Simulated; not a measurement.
in.yaml

```yaml
crystal:
  periodic: [false, false, false]
  atoms:
    - {symbol: Si, position_ang: [0.000000, 0.000000, 0.000000]}
    - {symbol: F, position_ang: [0.000000, 0.000000, 4.224000]}
basis:
  gaussian: {orbitals: "6-31G*"}
total_charge: 1
correlation: {active_space: {window: {electrons: 2, orbitals: 2}}}
output: {forces: true}
```

```sh
$ dft run in.yaml --threads 1 --pin off --events-out ev --progress --plain --max-ram 2393MiB
```

The program prints:

```
290 factors; integrals over basis functions are off by at most 2.2e-4 eV
mean field evaluation 1: about -10537.6605 eV, gradient 7.7e1 eV
mean field evaluation 2: about -10537.6616 eV, gradient 7.7e1 eV
mean field evaluation 4: about -10538.5591 eV, gradient 7.2e1 eV
mean field evaluation 8: about -10543.1655 eV, gradient 4.6e1 eV
mean field evaluation 16: about -10549.2930 eV, gradient 2.4e-5 eV
mean field evaluation 32: about -10548.4888 eV, gradient 1.3e0 eV
mean field evaluation 64: about -10549.2014 eV, gradient 5.8e-1 eV
mean field evaluation 96: about -10548.9176 eV, gradient 8.3e-1 eV
mean field evaluation 128: about -10548.6424 eV, gradient 5.2e0 eV
mean field evaluation 160: about -10545.5121 eV, gradient 1.8e1 eV
mean field -10549.29295853 eV, -387.6793656583 hartree, gradient 6.5e-7 eV, S^2 0.000000; 11 other end points of the search recorded, 0 dependent functions left out
reference -10549.29295853 eV, -387.6793656583 hartree; 11, 11 occupied and 23, 23 virtual orbitals, 290 factors
state -10555.59961755 eV, -387.9111311026 hartree
the calculation of the forces begins
Total energy: -10555.59961755 eV, -387.9111311026 hartree
Atom 0 at     0.000000     0.000000     0.000000 Å, force     0.000000    -0.000000     0.052352 eV/Å
Atom 1 at     0.000000     0.000000     4.224000 Å, force    -0.000000     0.000000    -0.052352 eV/Å
Dipole moment:     0.000000    -0.000000    -1.629638 e Å
```

Forces (eV/Å):
```
Si   0.000  0.000  0.052
F    0.000  0.000 -0.052
```

Ran on 1 thread of Arm Neoverse V2, shared host: 1.1 s wall, 0.15 GiB peak host memory.
